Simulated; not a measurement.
in.yaml

```yaml
crystal:
  periodic: [false, false, false]
  atoms:
    - {symbol: Ga, position_ang: [0.000000, 0.068058, 1.074262]}
    - {symbol: P, position_ang: [0.000000, 0.224776, -2.080757]}
    - {symbol: N, position_ang: [0.000000, -0.712125, -0.687525]}
    - {symbol: H, position_ang: [0.000000, -1.719206, -0.815467]}
basis:
  gaussian: {orbitals: cc-pVDZ}
total_charge: 1
magnetization: {spin_polarized: false, initial_magnetization: 5}
hamiltonian: {xc: {name: r2SCAN}}
correlation: {method: ccsd_t, electrons: valence}
```

```sh
$ dft run in.yaml --threads 1 --pin off --events-out ev --progress --plain --max-ram 2393MiB
```

Problem. How does this run end?

Solution. Converged. The settings were drawn as a stress test.
```
696 factors; integrals over basis functions are off by at most 1.4e-3 eV
mean field evaluation 1: about -63130.8176 eV, gradient 8.8e1 eV
mean field evaluation 2: about -63130.8157 eV, gradient 8.8e1 eV
mean field evaluation 4: about -63151.3771 eV, gradient 2.4e1 eV
mean field evaluation 8: about -63155.2621 eV, gradient 2.1e0 eV
mean field evaluation 16: about -63155.2818 eV, gradient 9.0e-6 eV
mean field evaluation 32: about -63155.0787 eV, gradient 2.4e0 eV
mean field evaluation 64: about -63154.7044 eV, gradient 1.7e0 eV
mean field evaluation 96: about -63155.2798 eV, gradient 1.6e-1 eV
mean field evaluation 128: about -63155.1382 eV, gradient 2.8e-1 eV
mean field evaluation 160: about -63128.7903 eV, gradient 2.7e1 eV
mean field -63155.28181027 eV, -2320.9137983397 hartree, gradient 2.8e-6 eV, S^2 8.750000; 13 other end points of the search recorded, 0 dependent functions left out
mean field evaluation 192: about -63090.4072 eV, gradient 2.1e-3 eV
mean field evaluation 224: about -63091.6220 eV, gradient 3.3e-1 eV
mean field evaluation 256: about -63086.7556 eV, gradient 5.4e0 eV
15 core orbitals not correlated: weight in the atoms' cores, before any rotation towards them, 1.000 or more for the frozen orbitals, at most 0.000 for the correlated occupied ones
reference -63090.80007876 eV, -2318.5441384141 hartree; 14, 9 occupied and 35, 40 virtual orbitals, 696 factors
second order -6.76527249 eV of doubles, -0.60830953 eV of singles
cycle   1  -7.70711837 eV  change   -3.4e-1 eV  update   7.1e-2
cycle   2  -7.95420860 eV  change   -2.5e-1 eV  update   2.4e-2
cycle   3  -8.01003628 eV  change   -5.6e-2 eV  update   9.5e-3
cycle   4  -8.01344570 eV  change   -3.4e-3 eV  update   3.6e-3
cycle   5  -8.01490072 eV  change   -1.5e-3 eV  update   1.5e-3
cycle   6  -8.01527741 eV  change   -3.8e-4 eV  update   7.5e-4
cycle   7  -8.01526284 eV  change    1.5e-5 eV  update   2.8e-4
cycle   8  -8.01534053 eV  change   -7.8e-5 eV  update   1.3e-4
cycle   9  -8.01533058 eV  change    9.9e-6 eV  update   4.8e-5
cycle  10  -8.01532215 eV  change    8.4e-6 eV  update   1.8e-5
perturbative correction -0.22583677 eV, -0.0082993481 hartree
Total energy: -63099.04123767 eV, -2318.8469954181 hartree
```

The CCSD(T)/cc-pVDZ run behind this (4 atoms in its input) took 68 s on one thread of Arm Neoverse V1. The host was shared with other jobs. The program was a development build.
